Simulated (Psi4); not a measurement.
CH2F2, triplet, at the geometry of the source list (a higher spin typed on purpose: for a closed-shell molecule this is an excited state); CISD/def2-SV(P) (Psi4 1.11).

Here is a job for Psi4.
```
memory 2 GB

molecule {
0 3
  F    -1.06630000   -0.74440000   -0.06750000
  C    -0.00230000    0.07460000    0.00820000
  F     1.10940000   -0.67610000   -0.08880000
  H    -0.00830000    0.57280000    0.98710000
  H    -0.03250000    0.77310000   -0.83900000
}

set basis def2-sv(p)
set reference uhf

energy('cisd')
print_variables()
```

It wrote (shortened):

```
Traceback (most recent call last):
  File "psi4", line 375, in <module>
  File "<string>", line 26, in <module>
  File "site-packages/psi4/driver/driver.py", line 461, in energy
  File "site-packages/psi4/driver/task_planner.py", line 255, in task_planner
  File "site-packages/psi4/driver/driver_util.py", line 222, in negotiate_derivative_type
  File "site-packages/psi4/driver/driver_util.py", line 355, in highest_analytic_derivative_available

psi4.driver.p4util.exceptions.MissingMethodError: Method=cisd is not available for any derivative level under conditions CI_TYPE=CONV, REFERENCE=UHF, FREEZE_CORE=FALSE, QC_MODULE=(auto). See https://psicode.org/psi4manual/master/introduction.html#ss-cisd. Or did you mean? ccd ccsd cisdt cisdtq qcisd lccsd ci2 ci3 ci4 ci5 ci6 ci7 ci8 ci9 ci10 ci11 ci12 ci13 ci14 ci15 ci16 ci17 ci18 ci19 ci20 ci21 ci22 ci23 ci24 ci25 ci26 ci27 ci28 ci29 ci30 ci31 ci32 ci33 ci34 ci35 ci36 ci37 ci38 ci39 ci40 ci41 ci42 ci43 ci44 ci45 ci46 ci47 ci48 ci49 ci50 ci51 ci52 ci53 ci54 ci55 ci56 ci57 ci58 ci59 ci60 ci61 ci62 ci63 ci64 ci65 ci66 ci67 ci68 ci69 ci70 ci71 ci72 ci73 ci74 ci75 ci76 ci77 ci78 ci79 ci80 ci81 ci82 ci83 ci84 ci85 ci86 ci87 ci88 ci89 ci90 ci91 ci92 ci93 ci94 ci95 ci96 ci97 ci98

Printing out the relevant lines from the Psithon --> Python processed input file:
      H    -0.03250000    0.77310000   -0.83900000
    """)
    core.IO.set_default_namespace("")
    core.set_global_option("BASIS", "def2-sv(p)")
    core.set_global_option("REFERENCE", "uhf")
--> energy('cisd')
    print_variables()

!----------------------------------------------------------------------------------!
!                                                                                  !
!  Method=cisd is not available for any derivative level under conditions          !
!     CI_TYPE=CONV, REFERENCE=UHF, FREEZE_CORE=FALSE, QC_MODULE=(auto). See        !
!     https://psicode.org/psi4manual/master/introduction.html#ss-cisd. Or did you  !
!     mean? ccd ccsd cisdt cisdtq qcisd lccsd ci2 ci3 ci4 ci5 ci6 ci7 ci8 ci9 ci10 !
!     ci11 ci12 ci13 ci14 ci15 ci16 ci17 ci18 ci19 ci20 ci21 ci22 ci23 ci24 ci25   !
!     ci26 ci27 ci28 ci29 ci30 ci31 ci32 ci33 ci34 ci35 ci36 ci37 ci38 ci39 ci40   !
!     ci41 ci42 ci43 ci44 ci45 ci46 ci47 ci48 ci49 ci50 ci51 ci52 ci53 ci54 ci55   !
!     ci56 ci57 ci58 ci59 ci60 ci61 ci62 ci63 ci64 ci65 ci66 ci67 ci68 ci69 ci70   !
!     ci71 ci72 ci73 ci74 ci75 ci76 ci77 ci78 ci79 ci80 ci81 ci82 ci83 ci84 ci85   !
!     ci86 ci87 ci88 ci89 ci90 ci91 ci92 ci93 ci94 ci95 ci96 ci97 ci98             !
!                                                                                  !
!----------------------------------------------------------------------------------!
```

The input was rejected before any calculation.
